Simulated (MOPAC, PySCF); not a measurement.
C₅H₅N, SMILES `c1ccncc1`, neutral singlet in the gas phase. 

Z-matrix (Å, degrees):
```
C
C 1 1.3926
H 2 1.0923 1 121.25
C 1 1.3926 2 118.56 3 -180.00
H 4 1.0923 1 121.25 2 -180.00
H 1 1.0931 2 120.72 3 0.00
C 2 1.3953 3 120.42 1 -180.00
N 7 1.3306 2 123.50 3 180.00
C 8 1.3306 7 117.77 2 0.00
H 9 1.0966 8 116.36 7 180.00
H 7 1.0966 8 116.36 9 180.00
```
Charge 0, spin multiplicity 1.

All levels are single points at this geometry (PBE0-D3(BJ)/def2-SVP); Pople sets use spherical d functions. Orbital energies aren't observables, and empty levels follow the basis.

| level | HOMO (eV) | LUMO (eV) | gap (eV) | dipole (D) | vertical IE, Delta-SCF (eV) |
|---|---|---|---|---|---|
| B3LYP-D3(BJ)/def2-TZVP in PySCF | -7.15 | -1.04 | 6.12 | 2.22 | 9.50 |
| M06-2X/def2-TZVP in PySCF | -8.73 | 0.04 | 8.77 | 2.22 | 9.81 |
| B3LYP/6-31G* in PySCF | -6.82 | -0.57 | 6.25 | 2.16 | 9.48 |
| SVWN5/6-31G* in PySCF | -5.56 | -1.56 | 4.00 | 2.16 | – |
| HF/6-31G* in PySCF | -9.32 | 3.38 | 12.70 | 2.32 | – |
| AM1 in MOPAC | -10.02 | 0.16 | 10.17 | 1.97 | – |
